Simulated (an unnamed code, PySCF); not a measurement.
Reaction (SMILES): N (NH3) -> [NH2] (NH2) + H atom (the H-N bond at the site shown breaks; other sites are not compared here)
Each molecule is optimised on its own at B3LYP-D3(BJ)/def2-TZVP (unnamed code).

Property: bond dissociation energy (enthalpy at 298 K, with B3LYP-D3(BJ) rigid-rotor harmonic-oscillator terms from PySCF), in kcal/mol. Valence correlation only, unless marked. Open shells are spin-unrestricted. Spin-orbit coupling is left out. Non-relativistic. CBS(X,Y): correlation extrapolated as X^-3; Hartree-Fock from the larger set (for Q and 5 zeta extrapolated as (X+1)exp(-9√X)). The bracket is a focal-point correction in the basis named.

From measured enthalpies of formation at 298 K: 108.1 kcal/mol (N (NH3) -10.9, ATcT 1.112; [NH2] (NH2) 45.1, G2/97 table; H atom 52.1, ATcT 1.112). It holds spin-orbit effects, which the calculations lack, and core correlation, which the frozen-core levels lack. This is an older compilation, not checked against later work.

| level | program | bond dissociation energy (kcal/mol) | error against measurement |
|---|---|---|---|
| HF/cc-pV5Z | unnamed code | 75.2 | -32.9 |
| revPBE-D4/def2-TZVPD | unnamed code + dftd4 | 102.2 | -5.9 |
| BHLYP/def2-TZVPD | unnamed code | 101.5 | -6.6 |
| r2SCANh-D4/def2-TZVPD | unnamed code + dftd4 | 101.8 | -6.3 |
| MN15/def2-TZVPD | PySCF | 106.6 | -1.5 |
| HSE06-D4/def2-TZVPD | unnamed code + dftd4 | 103.5 | -4.6 |
| wB97X/def2-TZVPD | unnamed code | 105.2 | -2.9 |
| MP2/6-31G | unnamed code | 92.6 | -15.5 |
| RI-MP2/CBS(def2-TZVPP,def2-QZVPP) | unnamed code | 109.8 | 1.7 |
| RI-MP2/CBS(def2-TZVPPD,def2-QZVPPD) | unnamed code | 109.6 | 1.5 |
| SCS-MP2/def2-QZVPP | unnamed code | 108.6 | 0.5 |
| CCSD/def2-SVP | unnamed code | 99.7 | -8.4 |
| CCSD(T)/6-31G | unnamed code | 91.9 | -16.2 |
| CCSD(T)/aug-cc-pVDZ | unnamed code | 101.1 | -7.0 |
| CCSD(T)/def2-SVPD | unnamed code | 103.2 | -4.9 |
| CCSD(T)/aug-cc-pVQZ | unnamed code | 106.5 | -1.6 |
| RI-MP2/CBS(def2-TZVPP,def2-QZVPP)+[CCSD(T)-MP2]/def2-TZVPP | unnamed code | 107.9 | -0.2 |
| RI-MP2/CBS(aug-cc-pVTZ,aug-cc-pVQZ)+[CCSD(T)-MP2]/aug-cc-pVQZ | unnamed code | 107.4 | -0.7 |
| CCSD(T)/CBS(aug-cc-pVTZ,aug-cc-pVQZ) | unnamed code | 107.3 | -0.8 |
| CCSD(T)/CBS(def2-TZVPPD,def2-QZVPPD) | unnamed code | 107.3 | -0.8 |
| CCSD(T)/CBS(cc-pVQZ,cc-pV5Z) | unnamed code | 107.2 | -0.9 |
